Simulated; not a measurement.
**C3H4Cl3: single point in a Gaussian basis from a Python script**

Wanted for C3H4Cl3: a single point in a Gaussian basis. SMILES: ClCC[C](Cl)Cl.

Program: an electronic-structure code, driven from Python. Level of theory: B3LYP/cc-pVDZ. These are calculated values, not measurements.

## Step 1: Starting point

Bond lengths: Cl1–C2 1.785 Å, C2–C3 1.530 Å, C3–C4 1.530 Å, C4–Cl5 1.782 Å, C4–Cl6 1.785 Å, C2–H7 1.110 Å, C2–H8 1.110 Å, C3–H9 1.112 Å, C3–H10 1.112 Å. Angles (14 of 15 angles, heavy atoms first): Cl1–C2–C3 111.1°, C2–C3–C4 111.9°, C3–C4–Cl5 110.3°, C3–C4–Cl6 111.4°, Cl5–C4–Cl6 108.9°, Cl1–C2–H7 108.3°, Cl1–C2–H8 109.4°, C3–C2–H7 109.1°, C3–C2–H8 110.8°, C2–C3–H9 108.5°, C2–C3–H10 109.4°, C4–C3–H9 109.4°, C4–C3–H10 109.6°, H7–C2–H8 108.1°.

The script holds or builds the structure itself.

## Step 2: The code

File c3h4cl3_energy.py:

```python
"""Electronic structure of the C3H4Cl3 molecule."""

import dft as az

GEOMETRY = """
Cl   -1.93060   -0.71690   -1.25730
C    -1.22670    0.16570    0.12480
C     0.19770   -0.31050    0.41490
C     1.14850   -0.01010   -0.74590
Cl    2.69010   -0.87500   -0.52310
Cl    1.48090    1.73810   -0.87970
H    -1.86140   -0.02040    1.01680
H    -1.24190    1.25530   -0.08780
H     0.17290   -1.40680    0.59740
H     0.57070    0.18060    1.33990
"""


def main() -> None:
    geometry = az.Crystal.molecule()
    for line in GEOMETRY.strip().splitlines():
        symbol, *xyz = line.split()
        geometry = geometry.atom(symbol, [float(v) for v in xyz])

    calc = (
        geometry.calculation()
        .basis(gaussian="cc-pVDZ")
        .functional("b3lyp")
        .spin("collinear", total=1)
        .scf(lower_state_search="standard")
    )
    trace = []
    done = calc.session().plan().execute(on_event=trace.append)
    report = done.report
    for event in trace:
        if event["event"] == "mean_field_evaluation" and event["data"]["evaluation"] <= 25:
            print("pass {evaluation:3d}  E = {energy_ev:.6f} eV  gradient {gradient_ev:.1e}".format(**event["data"]))

    print("reference energy %16.6f eV" % report["reference_energy_ev"])
    print("total energy     %16.6f eV" % report["free_energy_ev"])
    print("occupied (up, down):", report["n_occupied"], " virtual:", report["n_virtual"], " frozen:", report["n_frozen"])

    state = report["mean_field"]["state"]
    print(f"mean field: {state['energy']['hartree']:.7f} Ha, <S^2> = {abs(state['spin_squared']):.4f}, stability: {state.get('stability', {}).get('kind')}")


if __name__ == "__main__":
    main()
```

## Step 3: The run

The run is started by

```console
> python c3h4cl3_energy.py
```

Output:

```text
pass   1  E = -40739.866530 eV  gradient 2.8e+01
pass   2  E = -40736.339836 eV  gradient 3.8e+01
pass   3  E = -40743.859977 eV  gradient 5.5e+00
pass   4  E = -40743.979361 eV  gradient 2.7e+00
pass   5  E = -40744.011454 eV  gradient 7.2e-01
pass   6  E = -40744.011630 eV  gradient 7.2e-01
pass   7  E = -40744.233968 eV  gradient 8.4e-01
pass   8  E = -40744.238215 eV  gradient 2.9e-01
pass   9  E = -40744.238639 eV  gradient 1.4e-01
pass  10  E = -40744.238742 eV  gradient 3.5e-02
pass  11  E = -40744.238751 eV  gradient 3.6e-02
pass  12  E = -40744.238761 eV  gradient 1.3e-02
pass  13  E = -40744.238763 eV  gradient 4.6e-03
pass  14  E = -40744.238763 eV  gradient 1.1e-03
pass  15  E = -40744.238763 eV  gradient 1.2e-03
pass  16  E = -40744.238763 eV  gradient 5.1e-04
pass  17  E = -40744.238763 eV  gradient 1.8e-04
pass  18  E = -40744.238763 eV  gradient 7.4e-05
pass  19  E = -40744.238763 eV  gradient 7.5e-05
pass  20  E = -40744.238763 eV  gradient 7.5e-05
reference energy    -40744.239022 eV
total energy        -40744.239022 eV
occupied (up, down): [37, 36]  virtual: [79, 80]  frozen: 0
mean field: -1497.3231666 Ha, <S^2> = 0.7532, stability: minimum
```

Wall time 8.9 s (1 thread of Arm Neoverse V2, shared host); peak memory 0.47 GiB.

Lines on the test bed's own set-up are left out of the output.

## Step 4: The run's own record

From the engine's report, whether the script printed it or not:

```csv
item,value
SCF cycles in all,20
orbitals,116
total energy (eV),-40744.23902
```

## Step 5: The command-line twin

The engine's input of that run, saved to a file, gives the whole log.

File input.yaml:

```yaml
crystal:
  periodic: [false, false, false]
  atoms:
    - { symbol: Cl, position_ang: [-1.9306, -0.7169, -1.2573] }
    - { symbol: C, position_ang: [-1.2267, 0.1657, 0.1248] }
    - { symbol: C, position_ang: [0.1977, -0.3105, 0.4149] }
    - { symbol: C, position_ang: [1.1485, -0.0101, -0.7459] }
    - { symbol: Cl, position_ang: [2.6901, -0.875, -0.5231] }
    - { symbol: Cl, position_ang: [1.4809, 1.7381, -0.8797] }
    - { symbol: H, position_ang: [-1.8614, -0.0204, 1.0168] }
    - { symbol: H, position_ang: [-1.2419, 1.2553, -0.0878] }
    - { symbol: H, position_ang: [0.1729, -1.4068, 0.5974] }
    - { symbol: H, position_ang: [0.5707, 0.1806, 1.3399] }
basis:
  gaussian: { orbitals: cc-pVDZ }
hamiltonian:
  xc: b3lyp
magnetization:
  spin_polarized: true
  initial_magnetization: 1.0
scf:
  lower_state_search: standard
```

The run is started by

```console
> dft run input.yaml --threads 1 --pin off --max-ram 4096MiB --backend cpu --events-out ev --progress --plain --runs-dir out
```

Output:

```text
Warning: RAYON_NUM_THREADS=1 ignored (pool sized by the plan → 1); use --threads N
Engine: dft, aarch64-unknown-linux-gnu
Functional definition: B3LYP
  parameter a0 = 0.2
  parameter ax = 0.72
  parameter ac = 0.81
  exchange = (1 - a0 - ax)*slater_x + ax*b88_x + a0*exact_x
  correlation = (1 - ac)*vwn_rpa_c + ac*lyp_c
1154 factors; integrals over basis functions are off by at most 1.3e-3 eV
mean field evaluation 1: about -40739.8665 eV, gradient 2.8e1 eV
mean field evaluation 2: about -40736.3398 eV, gradient 3.8e1 eV
mean field evaluation 4: about -40743.9794 eV, gradient 2.7e0 eV
mean field evaluation 8: about -40744.2382 eV, gradient 2.9e-1 eV
mean field evaluation 16: about -40744.2388 eV, gradient 5.1e-4 eV
mean field -40744.23876339 eV, -1497.3231571175 hartree, gradient 7.5e-5 eV, S^2 0.753201; 0 other end points of the search recorded, 0 dependent functions left out
reference -40744.23902187 eV, -1497.3231666164 hartree; 37, 36 occupied and 79, 80 virtual orbitals, 1154 factors
Total energy: -40744.23902187 eV, -1497.3231666164 hartree
```

Wall time 8.5 s (1 thread of Arm Neoverse V2, shared host); peak memory 0.4 GiB.

Script and command line differ by 0.000 meV in the energy.

## Step 6: Results

```
                           quantity           value
                       total energy  -40744.2390 eV
<S²> of the mean field (pure state)    0.753 (0.75)
```

The run converged in 20 cycles with 116 orbitals. The geometry is a force-field or estimated start, not a minimum of this method, and the basis set is short of its limit. The species is open-shell (spin multiplicity 2). b3lyp holds the VWN-RPA fit, as in Gaussian; the form of ORCA and Turbomole is b3lyp5. Early passes use coarser integrals and grids, so their energies can't be compared with the last.
